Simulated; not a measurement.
The first iterations of a band of ClH4NSi (7 atoms, charge 0, multiplicity 1).

Computed with an electronic-structure code, RKS PBE0-D4/cc-pVDZ.

- movable images: 5
- climbing image: yes
- spring: 5.0 eV/Å²
- optimiser: quadratic models (default)
- start path: through a guess of the saddle point
- force threshold: 0.03 eV/Å
- iteration limit: 60
- end points: relaxed

Image 0:

```xyz
7
Properties=species:S:1:pos:R:3
Si 0.237 -0.004 0.349
H -0.145 0.314 1.754
N 1.956 -0.177 0.279
H 2.357 -0.462 -0.611
H 2.514 0.579 0.670
Cl -0.550 1.554 -0.827
H -0.383 -1.257 -0.166
```

Image 6:

```xyz
7
Properties=species:S:1:pos:R:3
Si -0.462 -0.438 0.195
H 1.558 0.519 1.569
N 1.502 0.026 0.676
H 2.104 -0.799 0.739
H 1.884 0.650 -0.039
Cl -0.701 1.600 -0.571
H 0.101 -1.011 -1.122
```

| iteration | highest image above the first end (eV) | largest band force component (eV/Å) |
| --- | --- | --- |
| 1 | 4.054 | 6.449 |
| 2 | 3.045 | 2.339 |
| 3 | 2.848 | 1.152 |
| 4 | 2.938 | 0.803 |
| 5 | 2.913 | 1.335 |

Does the band converge within its limit, and where does its top end?

The forces met the threshold. It ended after 16 iterations with the highest image 2.917 eV above the first end. Neighbouring images differ by up to 1.7 eV, so the band resolves the path poorly. A vibrational analysis at the climbing image gives one clearly imaginary mode, 1510i cm⁻¹: a first-order saddle point. The orbitals stay closed-shell, which can raise the energy where a bond breaks towards radicals; this wasn't checked here.

Run time: 3.4 min on 1 thread of Arm Neoverse V1 (shared host), peak memory 0.14 GiB.
